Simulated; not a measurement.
PBE against CCSD(T) for [NaCl]+. Each level is taken at its own relaxed geometries (where no basis is named, def2-TZVP; correlated levels with the program's default frozen cores; DFT functionals carry a dispersion term only where D3 is named; B3LYP without a tag has the VWN-RPA local term).

The structure compared is the lowest at CCSD(T) among those that both levels reach and that pass the checks made (modes over 15 cm⁻¹, clear bonding, no singlet with degenerate open orbitals and, where defined, T1 under 0.022 for singlets or 0.03 for open shells and <S²> within 0.1 of the pure value). Its geometry at PBE:

```xyz
2

Na    -0.8596    -0.7599    -0.8103
Cl     0.8596     0.7599     0.8103
```
Charge +1, spin multiplicity 2.

```
quantity                            BLYP/6-31G*  B3LYP/6-31G*    PBE  r2SCAN  B3LYP (VWN5)   PBE0  CCSD(T)
----------------------------------  -----------  ------------  -----  ------  ------------  -----  -------
mean Cl–Na bond of the doublet (Å)        2.839         2.825  2.809   2.816         2.808  2.803        ?
highest mode of the doublet (cm⁻¹)          155           156    153     148           151    151        ?
```

Question: Estimate the withheld CCSD(T) values from the levels shown.

Answer: 
- mean Cl–Na bond of the doublet (Å), CCSD(T): 2.835
- highest mode of the doublet (cm⁻¹), CCSD(T): 143

PBE − CCSD(T): mean Cl–Na bond of the doublet (Å) -0.026; highest mode of the doublet (cm⁻¹) +10.

Open shells are unrestricted. CCSD(T) started from a stationary point reached with PBE0/def2-TZVP. Multiplicity 4 is left out (unconverged or unlike at the two levels, or too high above the lowest end found). The multiplicity alone is fixed; the levels may sit in different spatial states. 

CCSD(T) is a level with limits of its own, so these are differences from it and not errors. Differences are taken before rounding.
Like structures have the same bonds, angles within 12° and torsions within 30°; open shells and d-metal species must also agree within 0.045 Å and 12 % in the top mode, and such a diatomic may not be both longer by over 0.015 Å and stiffer by over 3 % at one level, to screen out the grossest mismatches of electronic state.
CCSD(T): Frozen core orbitals: 6, fewer than the noble-gas cores hold.
Bonds are judged by distance (1.2 times the sum of covalent radii, 1.32 for bridging hydrogen, 1.5 where pieces are held stiffly; atoms across a flat four-ring of two O, N, S or halogen bridges, and doubly bridged s-block atoms, are not joined).
